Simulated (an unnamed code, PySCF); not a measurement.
The pair A = H2O (SMILES O) (first 3 atoms), B = H2O (SMILES O); geometry from B3LYP-D3(BJ)/def2-TZVP.
(charge 0, multiplicity 1):
```xyz
6

O     -0.092     0.246     0.605
H      0.778     0.273     0.192
H     -0.551    -0.498     0.199
O      0.270    -0.368     3.412
H      0.109    -0.092     2.495
H     -0.126     0.317     3.958
```

Correlated levels freeze the cores. CBS(a, b) extrapolates the correlation energy as X⁻³ and adds the Hartree–Fock energy of set b. MP2 and its Hartree–Fock in aug-cc-pVQZ are density fitted.

The values were computed with the unnamed code with Gaussian orbitals; PySCF for the dispersion terms.

The monomers are drawn apart, rigid, along the line of their centres of mass. Counterpoise-corrected interaction energies (kcal/mol):

| level | R = 3.669 Å | R = 4.441 Å |
|---|---|---|
| PBE/def2-TZVPPD | -2.8463 | -1.3213 |
| PBE-D3(BJ)/def2-TZVPPD | -3.0733 | -1.4190 |
| wB97M-V/def2-TZVPPD | -2.8746 | -1.3652 |
| MP2/CBS(aug-cc-pVTZ, aug-cc-pVQZ) + ΔCCSD(T)/aug-cc-pVTZ | -2.9031 | -1.3641 |

### Question
R is the distance of the centres of mass. Find the local exponent m of E ∝ R⁻ᵐ between the two points.

### Answer

m = ln(E₁/E₂)/ln(R₂/R₁): PBE/def2-TZVPPD 4.0; PBE-D3(BJ)/def2-TZVPPD 4.0; wB97M-V/def2-TZVPPD 3.9; MP2/CBS(aug-cc-pVTZ, aug-cc-pVQZ) + ΔCCSD(T)/aug-cc-pVTZ 4.0. For scale, two fixed dipoles give m = 3, dipole and quadrupole 4, quadrupoles 5, and dispersion or dipole-induced dipole 6 at long range; at these distances several terms mix, and what is left of overlap and damping shifts m, so it need not match one of them.
